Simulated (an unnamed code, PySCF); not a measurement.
System: 3-chlorofuran, C4H3ClO, net charge 0, singlet state. SMILES: Clc1ccoc1
Geometry: optimised at B3LYP-D3(BJ)/def2-TZVP (unnamed code).
Unstable Hartree-Fock reference: Clc1ccoc1.

Quantity: enthalpy of formation at 298 K (from the atomisation energy, B3LYP-D3(BJ)/def2-TZVP harmonic zero-point and thermal terms from PySCF, and the atoms' enthalpies of formation in the G2/97 table; no spin-orbit terms, and no core term in the frozen-core levels), in kcal/mol. Cores are frozen in the correlated levels unless marked. Open shells are spin-unrestricted. Spin-orbit coupling is left out. Non-relativistic. The coupled-cluster limit lacks core correlation, which all-electron functionals hold. CBS(X,Y): correlation extrapolated as X^-3; Hartree-Fock from the larger set.

```csv
level,program,enthalpy of formation at 298 K (kcal/mol)
PBE/def2-TZVPD,unnamed code,-54.8
BLYP-D4/def2-TZVPD,unnamed code + dftd4,-16.8
PBE0/def2-SVP,unnamed code,-39.3
B2GP-PLYP/def2-TZVPD,unnamed code,-0.1
MP2/cc-pV(T+d)Z,unnamed code,-19.7
"MP2/CBS(aug-cc-pV(T+d)Z,aug-cc-pV(Q+d)Z)",unnamed code,-48.9
"RI-MP2/CBS(cc-pV(T+d)Z,cc-pV(Q+d)Z)",unnamed code,-48.0
CCSD(T) with core electrons (1s frozen past Ne)/cc-pwCVTZ,unnamed code,11.7
"CCSD(T)/CBS(cc-pV(T+d)Z,cc-pV(Q+d)Z)",unnamed code,-9.5
"CCSD(T)/CBS(aug-cc-pV(T+d)Z,aug-cc-pV(Q+d)Z)",unnamed code,-10.2
```
